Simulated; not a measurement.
Pulling on the N1–H2 bond in NH (multiplicity 3 held). Energies count from the point at 1.042 Å.


Signs of static correlation in cc-pVTZ, with CASSCF(6,5), from runs.

| R (Å) | T1 of restricted CCSD | ⟨S²⟩ of UHF | largest double amplitude of restricted CCSD | weight of the CASSCF reference in MRCISD | CASSCF natural occupations |
|---|---|---|---|---|---|
| 0.834 | 0.016 | 2.011 | 0.049 | 0.963 | 2.00 1.99 1.00 1.00 0.01 |
| 0.938 | 0.017 | 2.013 | 0.049 | 0.962 | 2.00 1.98 1.00 1.00 0.02 |
| 1.042 | 0.018 | 2.016 | 0.044 | 0.961 | 2.00 1.97 1.00 1.00 0.03 |
| 1.146 | 0.020 | 2.022 | 0.049 | 0.960 | 2.00 1.96 1.00 1.00 0.04 |
| 1.250 | 0.023 | 2.043 | (withheld) | 0.960 | 2.00 1.94 1.00 1.00 0.06 |
| 1.407 | 0.030 | 2.215 | 0.102 | 0.959 | 2.00 1.90 1.00 1.00 0.11 |
| 1.563 | 0.042 | 2.504 | 0.159 | 0.960 | 2.00 1.83 1.00 1.00 0.17 |
| 1.823 | (withheld) | 2.788 | 0.254 | 0.961 | 2.00 1.66 1.00 1.00 0.34 |
| 2.084 | 0.153 | 2.909 | 0.294 | 0.962 | 2.00 1.46 1.00 1.00 0.54 |
| 2.396 | 0.264 | 2.969 | 0.204 | 0.963 | 2.00 1.28 1.00 1.00 0.72 |
| 2.813 | 0.352 | 2.996 | 0.074 | 0.964 | 2.00 1.14 1.00 1.00 0.86 |
| 3.334 | 0.395 | 3.004 | 0.083 | 0.964 | 2.00 1.06 1.00 1.00 0.94 |
| 4.168 | 0.414 | 3.006 | 0.088 | 0.964 | 2.00 1.02 1.00 1.00 0.98 |

### Question
What belongs in the gaps?

### Answer

- 1.250, largest double amplitude of restricted CCSD: 0.059
- 1.823, T1 of restricted CCSD: 0.080

Doubts at one or more of the structures used: a restricted determinant that unrestricted orbitals would lower (RO-CCSD(T)/cc-pVTZ); T1 above 0.05 (RO-CCSD(T)/cc-pVTZ, U-CCSD(T)/cc-pVTZ); other coupled-cluster roots lie near (RO-CCSD(T)/cc-pVTZ); a spin-contaminated determinant (U-CCSD(T)/cc-pVTZ).
